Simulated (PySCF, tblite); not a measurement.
# C₄H₆: deprotonation, NMR shifts, electronic excitations, part 2 of 4

tblite 0.8.0 and PySCF 2.14.0. Atoms count from 0. Earlier steps stand in the parts before.

## (12) Single point (C₄H₅ radical): wB97X-D3(BJ)/ma-def2-TZVP

Geometry: PBE0-D3(BJ)/ma-def2-SVP, that of another charge or spin state.

Job settings and geometry (Å):

```
{"job": {"kind": "sp", "xc": "wB97X", "basis": "ma-def2-TZVP", "d3": "d3bj", "grid": 2}, "charge": 0, "multiplicity": 2}
C      2.020248     0.302028    -0.283056
C      0.821310    -0.003605    -0.796974
C     -0.314573    -0.535817    -0.154920
C     -1.324753     0.077818     0.548790
H      2.281395     0.152300     0.790603
H      2.835654     0.735137    -0.886333
H     -0.447873    -1.620541    -0.324448
H     -2.206987    -0.481884     0.876305
H     -1.317454     1.158348     0.728841
```

The log of the run:

```text
final grid: 71696 points
cycle   1  E = -155.4055964626  dE = -2.503e-02  |g| = 2.232e-01  |ddm| = 1.094e+00
cycle   2  E = -155.4096248227  dE = -4.028e-03  |g| = 2.086e-01  |ddm| = 3.072e-01
cycle   3  E = -155.4319614252  dE = -2.234e-02  |g| = 2.898e-02  |ddm| = 1.602e-01
cycle   4  E = -155.4326621865  dE = -7.008e-04  |g| = 1.180e-02  |ddm| = 3.227e-02
cycle   5  E = -155.4331005462  dE = -4.384e-04  |g| = 5.475e-03  |ddm| = 3.719e-02
cycle   6  E = -155.4331883443  dE = -8.780e-05  |g| = 3.092e-03  |ddm| = 1.332e-02
cycle   7  E = -155.4332169238  dE = -2.858e-05  |g| = 1.581e-03  |ddm| = 8.425e-03
cycle   8  E = -155.4332296329  dE = -1.271e-05  |g| = 9.250e-04  |ddm| = 5.642e-03
cycle   9  E = -155.4332354024  dE = -5.770e-06  |g| = 4.433e-04  |ddm| = 4.292e-03
cycle  10  E = -155.4332364024  dE = -1.000e-06  |g| = 2.256e-04  |ddm| = 2.003e-03
cycle  11  E = -155.4332365447  dE = -1.423e-07  |g| = 8.112e-05  |ddm| = 7.728e-04
cycle  12  E = -155.4332365619  dE = -1.720e-08  |g| = 3.476e-05  |ddm| = 3.163e-04
cycle  13  E = -155.4332365646  dE = -2.710e-09  |g| = 2.522e-05  |ddm| = 9.417e-05
converged SCF energy = -155.4332365646
```

Run time: 11 s. Hardware: 1 thread of Arm Neoverse V2, shared host; peak memory 0.63 GiB.

## (13) Single point (C₄H₆): wB97X-D3(BJ)/ma-def2-TZVP in 1,4-dioxane

Geometry: PBE0-D3(BJ)/ma-def2-SVP.

Job settings and geometry (Å):

```
{"job": {"kind": "sp", "xc": "wB97X", "basis": "ma-def2-TZVP", "d3": "d3bj", "grid": 2, "solvent": "1,4-dioxane"}, "charge": 0, "multiplicity": 1}
C      2.092590     0.285347    -0.138525
C      0.864071    -0.167563    -0.165656
C     -0.366696    -0.618245    -0.191237
C     -1.582503     0.150949     0.233433
H      2.727008     0.158516     0.745636
H      2.527383     0.805890    -0.998921
H     -0.522172    -1.643878    -0.553732
H     -2.297756     0.243034    -0.600108
H     -2.106602    -0.367280     1.053001
H     -1.319655     1.161136     0.575978
```

The log of the run:

```text
final grid: 77064 points
cycle   1  E = -156.1098454821  dE = -5.504e-05  |g| = 5.344e-03  |ddm| = 8.869e-02
cycle   2  E = -156.1098507760  dE = -5.294e-06  |g| = 4.262e-03  |ddm| = 1.949e-02
cycle   3  E = -156.1098551807  dE = -4.405e-06  |g| = 7.124e-04  |ddm| = 4.714e-03
cycle   4  E = -156.1098554099  dE = -2.291e-07  |g| = 3.076e-04  |ddm| = 2.515e-03
cycle   5  E = -156.1098554570  dE = -4.714e-08  |g| = 4.070e-05  |ddm| = 1.187e-03
cycle   6  E = -156.1098554583  dE = -1.252e-09  |g| = 1.540e-05  |ddm| = 3.375e-04
converged SCF energy = -156.1098554583
```

Wall time 4.5 s (1 thread of Arm Neoverse V2, shared host); peak memory 0.66 GiB.

## (14) Single point (C₄H₅−, C=[C-]C=C, multiplicity 1): wB97X-D3(BJ)/ma-def2-TZVP in 1,4-dioxane

Geometry: PBE0-D3(BJ)/ma-def2-SVP.

Job settings and geometry (Å):

```
{"job": {"kind": "sp", "xc": "wB97X", "basis": "ma-def2-TZVP", "d3": "d3bj", "grid": 2, "solvent": "1,4-dioxane"}, "charge": -1, "multiplicity": 1}
C      2.020248     0.302028    -0.283056
C      0.821310    -0.003605    -0.796974
C     -0.314573    -0.535817    -0.154920
C     -1.324753     0.077818     0.548790
H      2.281395     0.152300     0.790603
H      2.835654     0.735137    -0.886333
H     -0.447873    -1.620541    -0.324448
H     -2.206987    -0.481884     0.876305
H     -1.317454     1.158348     0.728841
```

The log of the run:

```text
final grid: 71696 points
cycle   1  E = -155.5252744662  dE = -7.447e-04  |g| = 2.176e-02  |ddm| = 1.258e+00
cycle   2  E = -155.5253568846  dE = -8.242e-05  |g| = 1.863e-02  |ddm| = 3.226e-01
cycle   3  E = -155.5254529299  dE = -9.605e-05  |g| = 3.303e-03  |ddm| = 9.252e-02
cycle   4  E = -155.5254598193  dE = -6.889e-06  |g| = 1.517e-03  |ddm| = 8.857e-02
cycle   5  E = -155.5254619232  dE = -2.104e-06  |g| = 3.850e-04  |ddm| = 5.788e-02
cycle   6  E = -155.5254621731  dE = -2.499e-07  |g| = 1.630e-04  |ddm| = 1.170e-02
cycle   7  E = -155.5254622211  dE = -4.804e-08  |g| = 7.361e-05  |ddm| = 3.130e-03
cycle   8  E = -155.5254622259  dE = -4.829e-09  |g| = 1.930e-05  |ddm| = 1.291e-03
converged SCF energy = -155.5254622259
```

Run time: 5 s. Hardware: 1 thread of Arm Neoverse V2, shared host; peak memory 0.63 GiB.

## (15) Relaxing the molecule with GFN2-xTB

This step treats C₄H₅−, `[CH2-]C#CC`.

Job settings and geometry (Å):

```
{"job": {"kind": "relax", "xc": "GFN2-xTB", "basis": "xTB"}, "charge": -1, "multiplicity": 1}
C      2.108800     0.279200    -0.143800
C      0.853300    -0.158900    -0.188700
C     -0.349200    -0.625900    -0.188000
C     -1.585000     0.165600     0.212800
H      2.723800     0.154700     0.757000
H      2.516400     0.804200    -1.007700
H     -2.297300     0.248900    -0.611100
H     -2.095200    -0.358300     1.058000
H     -1.310600     1.154300     0.574700
```

The log of the run:

```text
step      E/eV     max force
  0    -303.27109    2.086
  1    -303.29433    2.701
  2    -303.33903    0.598
  3    -303.35349    0.550
  4    -303.37178    0.368
  5    -303.37615    0.257
  6    -303.38296    0.329
  7    -303.39127    0.622
  8    -303.40572    0.885
  9    -303.42199    0.842
 10    -303.44116    0.438
 11    -303.45666    0.395
 12    -303.46846    0.449
 13    -303.47872    0.335
 14    -303.48400    0.186
 15    -303.48718    0.153
 16    -303.48944    0.148
 17    -303.49065    0.106
 18    -303.49119    0.058
 19    -303.49146    0.045
 20    -303.49161    0.036
 21    -303.49168    0.015
 22    -303.49170    0.014
 23    -303.49171    0.012
 24    -303.49173    0.013
 25    -303.49175    0.015
 26    -303.49177    0.010
```

Along the way:

```tsv
step	energy from step 0 (eV)	largest force (eV/Å)
0	0.0000	2.0859
1	-0.0232	2.7007
2	-0.0679	0.5984
3	-0.0824	0.5500
4	-0.1007	0.3681
5	-0.1051	0.2573
6	-0.1119	0.3291
7	-0.1202	0.6222
8	-0.1346	0.8846
9	-0.1509	0.8415
10	-0.1701	0.4377
11	-0.1856	0.3952
12	-0.1974	0.4491
13	-0.2076	0.3347
14	-0.2129	0.1859
15	-0.2161	0.1535
16	-0.2183	0.1476
17	-0.2196	0.1060
18	-0.2201	0.0583
19	-0.2204	0.0452
20	-0.2205	0.0362
21	-0.2206	0.0149
22	-0.2206	0.0140
23	-0.2206	0.0119
24	-0.2206	0.0133
25	-0.2207	0.0149
26	-0.2207	0.0097
```

Close pairs (by a distance rule), those that changed most:

```tsv
bond	before (Å)	after (Å)	change (Å)
C1–C2	1.290	1.255	-0.035
C2–C3	1.521	1.487	-0.034
C3–H8	1.088	1.111	+0.023
C3–H7	1.118	1.100	-0.017
C0–C1	1.330	1.341	+0.011
C3–H6	1.092	1.100	+0.008
C0–H4	1.098	1.091	-0.007
C0–H5	1.090	1.091	+0.001
```

The final coordinates are the input of the step that follows.

## (16) Vibrational analysis with GFN2-xTB

Job settings and geometry (Å):

```
{"job": {"kind": "ir", "xc": "GFN2-xTB", "basis": "xTB"}, "charge": -1, "multiplicity": 1}
C      2.200561     0.258011    -0.164371
C      0.871562     0.102786    -0.070361
C     -0.297496    -0.352491    -0.106125
C     -1.651154     0.159630     0.236853
H      2.876273     0.004088     0.653123
H      2.679287     0.639755    -1.066803
H     -2.308192     0.128321    -0.645335
H     -2.118910    -0.476989     1.002732
H     -1.686968     1.200660     0.623529
```

The log of the run:

```text
mode    cm-1     km/mol
  1      61.2      3.49
  2     196.5     15.10
  3     276.4      2.26
  4     277.5     66.89
  5     488.0      0.09
  6     501.1      6.31
  7     844.8     14.43
  8     974.0      2.29
  9    1021.8     62.32
 10    1032.7      0.50
 11    1300.3     69.77
 12    1389.5    133.96
 13    1477.6      3.73
 14    1516.1     11.17
 15    1520.6      5.21
 16    2082.6    445.63
 17    2660.1    333.98
 18    2833.9    147.09
 19    2863.3    391.03
 20    2865.9    384.18
 21    2907.3    207.84
ZPE 174.003  H(298)-E 191.641  G(298)-E 102.055 kJ/mol  S 300.47 J/(mol K)
```

Which atoms move in the most intense modes:

```tsv
cm⁻¹	km/mol	atoms
1300	69.8	C2 36 %, C0 18 %, H5 14 %, H4 14 %
1390	134.0	H7 29 %, H6 29 %, H8 26 %, C3 16 %
2083	445.6	C1 61 %, C2 32 %
2660	334.0	H8 91 %
2834	147.1	H6 47 %, H7 44 %
2863	391.0	H4 46 %, H5 44 %
2866	384.2	H7 47 %, H6 43 %
2907	207.8	H5 46 %, H4 45 %
```

## (17) Optimising the geometry at PBE0-D3(BJ)/ma-def2-SVP

This step treats C₄H₅−, `[CH2-]C#CC`.

The job, as its differences from that of step 16:

```diff
@@ -1,2 +1,2 @@
-{"job": {"kind": "ir", "xc": "GFN2-xTB", "basis": "xTB"}, "charge": -1, "multiplicity": 1}
+{"job": {"xc": "PBE0", "basis": "ma-def2-SVP", "d3": "d3bj", "grid": 1, "kind": "geom"}, "charge": -1, "multiplicity": 1}
 C      2.200561     0.258011    -0.164371
```

The log of the run:

```text
step   0  E = -155.04148581  max force = 0.036205
step   1  E = -155.04458451  max force = 0.015215
step   2  E = -155.04551889  max force = 0.017400
step   3  E = -155.04628775  max force = 0.003121
step   4  E = -155.04643428  max force = 0.002251
step   5  E = -155.04647824  max force = 0.000396
step   6  E = -155.04648128  max force = 0.000060
optimisation converged
```

It took 13 s on 1 thread of Arm Neoverse V2, shared host.

The steps of the relaxation:

```tsv
step	energy from step 0 (eV)	largest force component (eV/Å)
0	0.0000	1.8617
1	-0.0843	0.7824
2	-0.1097	0.8947
3	-0.1307	0.1605
4	-0.1347	0.1158
5	-0.1359	0.0204
6	-0.1359	0.0031
```

Distances of close pairs at the start and the end, largest changes first:

```tsv
bond	before (Å)	after (Å)	change (Å)
C1–C2	1.255	1.275	+0.020
C0–C1	1.341	1.359	+0.017
C0–H5	1.091	1.098	+0.007
C0–H4	1.091	1.098	+0.007
C3–H8	1.111	1.118	+0.007
C3–H7	1.100	1.107	+0.006
C3–H6	1.100	1.107	+0.006
C2–C3	1.487	1.489	+0.001
```

The final coordinates are the input of the step that follows.

```tsv
at the end point	value
point group (found at 0.08 Å tolerance)	Cs
rotational constants (GHz, main isotopes)	49.855, 3.977, 3.870
```

## (18) Harmonic vibrations (C4H5−, [CH2-]C#CC, multiplicity 1): PBE0-D3(BJ)/ma-def2-SVP

Job settings and geometry (Å):

```
{"job": {"xc": "PBE0", "basis": "ma-def2-SVP", "d3": "d3bj", "grid": 2, "kind": "hessian"}, "charge": -1, "multiplicity": 1}
C      2.166902     0.225859    -0.181732
C      0.852735    -0.117729    -0.153307
C     -0.361567    -0.505412    -0.152635
C     -1.609826     0.198016     0.251759
H      2.833019     0.031700     0.668689
H      2.627699     0.671602    -1.072643
H     -2.332641     0.256983    -0.584167
H     -2.145510    -0.349619     1.050424
H     -1.461363     1.242303     0.622260
```

The log of the run:

```text
coarse grid: 7448 points
cycle   1  E = -154.9290498255  dE =  2.874e-01  |g| = 4.932e-01  |ddm| = 3.829e+00
cycle   2  E = -154.8379601062  dE =  9.109e-02  |g| = 7.192e-01  |ddm| = 9.170e+00
cycle   3  E = -155.0207360011  dE = -1.828e-01  |g| = 4.919e-02  |ddm| = 8.460e+00
cycle   4  E = -155.0208801324  dE = -1.441e-04  |g| = 4.573e-02  |ddm| = 3.499e-01
cycle   5  E = -155.0213927845  dE = -5.127e-04  |g| = 1.614e-02  |ddm| = 1.132e-01
cycle   6  E = -155.0214680700  dE = -7.529e-05  |g| = 4.088e-03  |ddm| = 5.277e-02
cycle   7  E = -155.0214725136  dE = -4.444e-06  |g| = 1.073e-03  |ddm| = 2.940e-02
final grid: 71696 points
cycle   8  E = -155.0464868462  dE = -1.049e-05  |g| = 5.334e-03  |ddm| = 8.771e-02
cycle   9  E = -155.0464832885  dE =  3.558e-06  |g| = 6.459e-03  |ddm| = 3.890e-02
cycle  10  E = -155.0464954834  dE = -1.219e-05  |g| = 4.788e-04  |ddm| = 1.485e-02
cycle  11  E = -155.0464955370  dE = -5.364e-08  |g| = 1.644e-04  |ddm| = 1.345e-03
cycle  12  E = -155.0464955439  dE = -6.889e-09  |g| = 7.539e-05  |ddm| = 1.609e-03
cycle  13  E = -155.0464955456  dE = -1.699e-09  |g| = 1.065e-05  |ddm| = 4.959e-04
cycle  14  E = -155.0464955457  dE = -4.468e-11  |g| = 4.380e-06  |ddm| = 2.567e-04
converged SCF energy = -155.0464955457

mode    cm-1
  1     103.1
  2     172.3
  3     339.4
  4     507.3
  5     525.5
  6     573.2
  7     864.5
  8    1006.1
  9    1021.7
 10    1025.9
 11    1257.2
 12    1361.7
 13    1433.2
 14    1447.6
 15    1451.3
 16    2023.1
 17    2878.7
 18    3014.6
 19    3047.7
 20    3105.6
 21    3179.9
ZPE 181.472  H(298)-E 197.986  G(298)-E 110.150 kJ/mol  S 294.61 J/(mol K)
```

Run time: 78 s. Hardware: 1 thread of Arm Neoverse V2, shared host; peak memory 1.4 GiB.

Zero-point energy 181.47 kJ/mol (xTB gave 174.00).

## (19) Single point (C₄H₅−, [CH2-]C#CC, multiplicity 1): wB97X-D3(BJ)/ma-def2-TZVP

Geometry: PBE0-D3(BJ)/ma-def2-SVP.

The job, as its differences from that of step 18:

```diff
@@ -1,2 +1,2 @@
-{"job": {"xc": "PBE0", "basis": "ma-def2-SVP", "d3": "d3bj", "grid": 2, "kind": "hessian"}, "charge": -1, "multiplicity": 1}
+{"job": {"kind": "sp", "xc": "wB97X", "basis": "ma-def2-TZVP", "d3": "d3bj", "grid": 2}, "charge": -1, "multiplicity": 1}
 C      2.166902     0.225859    -0.181732
```

The log of the run:

```text
coarse grid: 7448 points
cycle   1  E = -155.4221319631  dE =  3.890e-01  |g| = 4.105e-01  |ddm| = 2.380e+00
cycle   2  E = -155.4603164684  dE = -3.818e-02  |g| = 3.173e-01  |ddm| = 3.322e+00
cycle   3  E = -155.4873261679  dE = -2.701e-02  |g| = 3.657e-02  |ddm| = 1.781e+00
cycle   4  E = -155.4877419892  dE = -4.158e-04  |g| = 3.088e-02  |ddm| = 1.744e-01
cycle   5  E = -155.4880235060  dE = -2.815e-04  |g| = 6.914e-03  |ddm| = 8.804e-02
cycle   6  E = -155.4880558617  dE = -3.236e-05  |g| = 3.811e-03  |ddm| = 6.016e-02
cycle   7  E = -155.4880649483  dE = -9.087e-06  |g| = 1.100e-03  |ddm| = 4.204e-02
final grid: 71696 points
cycle   8  E = -155.4760351186  dE = -2.563e-05  |g| = 2.037e-03  |ddm| = 8.896e-02
cycle   9  E = -155.4760363595  dE = -1.241e-06  |g| = 1.322e-03  |ddm| = 1.239e-02
cycle  10  E = -155.4760368816  dE = -5.221e-07  |g| = 3.421e-04  |ddm| = 5.112e-03
cycle  11  E = -155.4760370250  dE = -1.434e-07  |g| = 1.946e-04  |ddm| = 6.121e-03
cycle  12  E = -155.4760370631  dE = -3.807e-08  |g| = 1.011e-04  |ddm| = 2.752e-03
cycle  13  E = -155.4760370842  dE = -2.117e-08  |g| = 4.530e-05  |ddm| = 3.923e-03
cycle  14  E = -155.4760370859  dE = -1.634e-09  |g| = 1.052e-05  |ddm| = 9.415e-04
converged SCF energy = -155.4760370859
```

Wall time 5.1 s (1 thread of Arm Neoverse V2, shared host); peak memory 0.59 GiB.

## (20) Single point (C₄H₅ radical): wB97X-D3(BJ)/ma-def2-TZVP

Geometry: PBE0-D3(BJ)/ma-def2-SVP, that of another charge or spin state.

The job, as its differences from that of step 19:

```diff
@@ -1,2 +1,2 @@
-{"job": {"kind": "sp", "xc": "wB97X", "basis": "ma-def2-TZVP", "d3": "d3bj", "grid": 2}, "charge": -1, "multiplicity": 1}
+{"job": {"kind": "sp", "xc": "wB97X", "basis": "ma-def2-TZVP", "d3": "d3bj", "grid": 2}, "charge": 0, "multiplicity": 2}
 C      2.166902     0.225859    -0.181732
```

The log of the run:

```text
final grid: 71696 points
cycle   1  E = -155.4189235134  dE = -3.217e-02  |g| = 1.542e-01  |ddm| = 9.043e-01
cycle   2  E = -155.4257715431  dE = -6.848e-03  |g| = 1.140e-01  |ddm| = 2.854e-01
cycle   3  E = -155.4322084513  dE = -6.437e-03  |g| = 3.228e-02  |ddm| = 1.132e-01
cycle   4  E = -155.4329506529  dE = -7.422e-04  |g| = 1.180e-02  |ddm| = 3.378e-02
cycle   5  E = -155.4333934962  dE = -4.428e-04  |g| = 3.916e-03  |ddm| = 4.346e-02
cycle   6  E = -155.4334442233  dE = -5.073e-05  |g| = 2.342e-03  |ddm| = 1.254e-02
cycle   7  E = -155.4334591251  dE = -1.490e-05  |g| = 1.304e-03  |ddm| = 7.521e-03
cycle   8  E = -155.4334667830  dE = -7.658e-06  |g| = 6.557e-04  |ddm| = 5.850e-03
cycle   9  E = -155.4334688206  dE = -2.038e-06  |g| = 2.867e-04  |ddm| = 2.954e-03
cycle  10  E = -155.4334691184  dE = -2.978e-07  |g| = 9.987e-05  |ddm| = 1.769e-03
cycle  11  E = -155.4334691402  dE = -2.179e-08  |g| = 3.291e-05  |ddm| = 6.118e-04
cycle  12  E = -155.4334691430  dE = -2.795e-09  |g| = 1.497e-05  |ddm| = 2.859e-04
converged SCF energy = -155.4334691430
```

Run time: 10 s. Hardware: 1 thread of Arm Neoverse V2, shared host; peak memory 0.64 GiB.

## (21) Single point (C₄H₅−, [CH2-]C#CC, multiplicity 1): wB97X-D3(BJ)/ma-def2-TZVP in 1,4-dioxane

Geometry: PBE0-D3(BJ)/ma-def2-SVP.

The job, as its differences from that of step 20:

```diff
@@ -1,2 +1,2 @@
-{"job": {"kind": "sp", "xc": "wB97X", "basis": "ma-def2-TZVP", "d3": "d3bj", "grid": 2}, "charge": 0, "multiplicity": 2}
+{"job": {"kind": "sp", "xc": "wB97X", "basis": "ma-def2-TZVP", "d3": "d3bj", "grid": 2, "solvent": "1,4-dioxane"}, "charge": -1, "multiplicity": 1}
 C      2.166902     0.225859    -0.181732
```

The log of the run:

```text
final grid: 71696 points
cycle   1  E = -155.5268516674  dE = -9.070e-04  |g| = 1.812e-02  |ddm| = 8.550e-01
cycle   2  E = -155.5269601782  dE = -1.085e-04  |g| = 1.140e-02  |ddm| = 3.031e-01
cycle   3  E = -155.5270010167  dE = -4.084e-05  |g| = 2.211e-03  |ddm| = 9.420e-02
cycle   4  E = -155.5270059833  dE = -4.967e-06  |g| = 1.215e-03  |ddm| = 1.041e-01
cycle   5  E = -155.5270067097  dE = -7.263e-07  |g| = 2.599e-04  |ddm| = 3.340e-02
cycle   6  E = -155.5270067954  dE = -8.578e-08  |g| = 1.632e-04  |ddm| = 1.377e-02
cycle   7  E = -155.5270068139  dE = -1.843e-08  |g| = 6.448e-05  |ddm| = 5.011e-03
cycle   8  E = -155.5270068177  dE = -3.855e-09  |g| = 1.436e-05  |ddm| = 2.724e-03
converged SCF energy = -155.5270068177
```

Wall time 4.9 s (1 thread of Arm Neoverse V2, shared host); peak memory 0.64 GiB.

## (22) Geometry optimisation with GFN2-xTB

This step treats C₄H₅−, `[CH-]=C=CC`.

Job settings and geometry (Å):

```
{"job": {"kind": "relax", "xc": "GFN2-xTB", "basis": "xTB"}, "charge": -1, "multiplicity": 1}
C      2.108800     0.279200    -0.143800
C      0.853300    -0.158900    -0.188700
C     -0.349200    -0.625900    -0.188000
C     -1.585000     0.165600     0.212800
H      2.524200     0.802000    -0.987600
H     -0.533200    -1.645600    -0.562500
H     -2.297300     0.248900    -0.611100
H     -2.095200    -0.358300     1.058000
H     -1.310600     1.154300     0.574700
```

The log of the run:

```text
step      E/eV     max force
  0    -303.05858    6.505
  1    -302.85350   10.825
  2    -303.28071    1.111
  3    -303.29998    0.664
  4    -303.31668    0.599
  5    -303.33472    0.779
  6    -303.35553    0.611
  7    -303.36868    0.381
  8    -303.38104    0.449
  9    -303.39266    0.510
 10    -303.39902    0.312
 11    -303.40171    0.123
 12    -303.40277    0.074
 13    -303.40317    0.068
 14    -303.40340    0.039
 15    -303.40357    0.034
 16    -303.40376    0.051
 17    -303.40394    0.045
 18    -303.40410    0.038
 19    -303.40425    0.037
 20    -303.40441    0.040
 21    -303.40457    0.046
 22    -303.40471    0.035
 23    -303.40479    0.025
 24    -303.40483    0.023
 25    -303.40487    0.019
 26    -303.40490    0.016
 27    -303.40492    0.012
 28    -303.40493    0.010
 29    -303.40494    0.010
 30    -303.40495    0.010
 31    -303.40497    0.009
```

The steps of the relaxation: (the energy doesn't fall at every step)

```tsv
step	energy from step 0 (eV)	largest force (eV/Å)
0	0.0000	6.5045
1	0.2051	10.8254
2	-0.2221	1.1107
3	-0.2414	0.6636
4	-0.2581	0.5994
5	-0.2761	0.7792
6	-0.2969	0.6112
7	-0.3101	0.3809
8	-0.3225	0.4488
9	-0.3341	0.5105
10	-0.3404	0.3124
11	-0.3431	0.1226
12	-0.3442	0.0738
13	-0.3446	0.0679
14	-0.3448	0.0389
15	-0.3450	0.0337
16	-0.3452	0.0513
17	-0.3454	0.0447
18	-0.3455	0.0380
19	-0.3457	0.0370
20	-0.3458	0.0396
21	-0.3460	0.0461
22	-0.3461	0.0350
23	-0.3462	0.0251
24	-0.3462	0.0234
25	-0.3463	0.0188
26	-0.3463	0.0164
27	-0.3463	0.0118
28	-0.3463	0.0102
29	-0.3464	0.0104
30	-0.3464	0.0104
31	-0.3464	0.0090
```

Distances of close pairs at the start and the end, largest changes first:

```tsv
bond	before (Å)	after (Å)	change (Å)
C0–C1	1.330	1.254	-0.077
C1–C2	1.290	1.346	+0.056
C3–H6	1.092	1.111	+0.019
C2–C3	1.521	1.503	-0.018
C0–H4	1.076	1.088	+0.012
C3–H7	1.118	1.106	-0.011
C2–H5	1.102	1.094	-0.008
C3–H8	1.088	1.093	+0.005
```

The next job starts from the end point, and lists it.

## (23) Vibrational analysis with GFN2-xTB

Job settings and geometry (Å):

```
{"job": {"kind": "ir", "xc": "GFN2-xTB", "basis": "xTB"}, "charge": -1, "multiplicity": 1}
C      2.017215     0.303269    -0.189500
C      0.843972    -0.097403    -0.376632
C     -0.370735    -0.649846    -0.204369
C     -1.578856     0.131293     0.230197
H      2.694688     0.816219    -0.868592
H     -0.557062    -1.691122    -0.484440
H     -2.334003     0.267417    -0.573510
H     -2.118322    -0.347756     1.069105
H     -1.281115     1.129306     0.561614
```

The log of the run:

```text
mode    cm-1     km/mol
  1      93.3      1.41
  2     203.4      2.64
  3     308.0     31.34
  4     427.8      4.10
  5     519.7      3.24
  6     716.5    293.99
  7     767.2      1.63
  8     924.2      1.20
  9    1037.7      3.08
 10    1045.2      3.76
 11    1191.9     16.01
 12    1383.6     11.06
 13    1406.0     84.25
 14    1509.3      4.99
 15    1544.0     36.49
 16    2037.4    631.09
 17    2658.6    308.89
 18    2762.6    394.06
 19    2850.1    452.05
 20    2890.6    405.78
 21    2958.9    109.92
ZPE 174.869  H(298)-E 191.493  G(298)-E 103.436 kJ/mol  S 295.35 J/(mol K)
```

Which atoms move in the most intense modes:

```tsv
cm⁻¹	km/mol	atoms
716	294.0	H4 75 %, C0 17 %
1406	84.2	H7 24 %, H6 23 %, H8 17 %, C2 16 %
2037	631.1	C1 65 %, C0 22 %
2659	308.9	H6 76 %, H7 16 %
2763	394.1	H7 77 %, H6 17 %
2850	452.1	H5 88 %
2891	405.8	H4 84 %
2959	109.9	H8 93 %
```

[end of part 2 of 4]
